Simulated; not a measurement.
## fcc Ni: surface energy of the (211) face by level of theory

No measured value is used here.

```tsv
level (code)	value (J/m²)
LDA	___
PBE	2.26
PBEsol	2.69
```

Question: Complete the blanks.

Answer: 
- LDA, value (J/m²): 2.92

Computed faces are unreconstructed. Each level is taken at its own relaxed cell. The program's density-functional and Hartree–Fock values are scalar-relativistic unless marked +SOC, with PAW data made under PBE.
